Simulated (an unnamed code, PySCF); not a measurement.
Species: C3H4N, net charge 0, doublet state. It need not be the lowest isomer of its formula. 
Coordinates optimised at B3LYP-D3(BJ)/def2-TZVP (unnamed code):
```xyz
8

C     -1.5958     0.1356    -0.0750
C     -0.3195    -0.4769    -0.5251
N      0.8153     0.0496     0.1537
C      1.7356     0.4869     0.7180
H     -1.6177     0.8171     0.7603
H     -2.5138    -0.1446    -0.5697
H     -0.3272    -1.5646    -0.3723
H     -0.1705    -0.3286    -1.6017
```
Charge 0, spin multiplicity 2.


Quantity: enthalpy of formation at 298 K (from the atomisation energy, B3LYP-D3(BJ)/def2-TZVP harmonic zero-point and thermal terms from PySCF, and the atoms' enthalpies of formation in the G2/97 table; no spin-orbit terms, and no core term in the frozen-core levels), in eV. Correlated levels leave the core frozen unless marked. UHF or UKS for open shells. No spin-orbit coupling. No relativistic terms. The coupled-cluster limit lacks core correlation, which all-electron functionals hold. CBS(X,Y): correlation extrapolated as X^-3; Hartree-Fock from the larger set. [CCSD(T)-MP2]/basis is that difference in the basis named.

| level | program | enthalpy of formation at 298 K (eV) | minus last row |
|---|---|---|---|
| HF/STO-3G | unnamed code | 10.56 | 6.69 |
| HF/6-31G | unnamed code | 15.38 | 11.51 |
| HF/aug-cc-pVQZ | unnamed code | 13.33 | 9.46 |
| revPBE-D4/def2-TZVPD | unnamed code + dftd4 | 3.43 | -0.44 |
| B3LYP/def2-TZVPD | unnamed code | 3.76 | -0.11 |
| r2SCANh-D4/def2-TZVPD | unnamed code + dftd4 | 3.91 | 0.04 |
| r2SCANh/def2-TZVPD | unnamed code | 3.95 | 0.08 |
| r2SCAN0-D4/def2-TZVPD | unnamed code + dftd4 | 4.29 | 0.42 |
| wB97X-V/def2-TZVPD | unnamed code | 3.68 | -0.19 |
| MP2/cc-pVDZ | unnamed code | 5.98 | 2.11 |
| MP2/cc-pVTZ | unnamed code | 4.15 | 0.28 |
| SCS-MP2/6-31G | unnamed code | 8.68 | 4.81 |
| SCS-MP2/aug-cc-pVDZ | unnamed code | 5.88 | 2.01 |
| SCS-MP2/cc-pVDZ | unnamed code | 6.24 | 2.37 |
| SCS-MP2/aug-cc-pVTZ | unnamed code | 4.09 | 0.22 |
| CCSD/aug-cc-pVDZ | unnamed code | 6.85 | 2.98 |
| CCSD(T)/6-31G | unnamed code | 8.83 | 4.96 |
| CCSD(T)/aug-cc-pVDZ | unnamed code | 6.37 | 2.50 |
| RI-MP2/CBS(aug-cc-pVTZ,aug-cc-pVQZ)+[CCSD(T)-MP2]/aug-cc-pVDZ | unnamed code | 3.96 | 0.09 |
| RI-MP2/CBS(cc-pVTZ,cc-pVQZ)+[CCSD(T)-MP2]/cc-pVDZ | unnamed code | 3.85 | -0.02 |
| RI-MP2/CBS(aug-cc-pVTZ,aug-cc-pVQZ)+[CCSD(T)-MP2]/aug-cc-pVTZ | unnamed code | 3.87 | 0.00 |
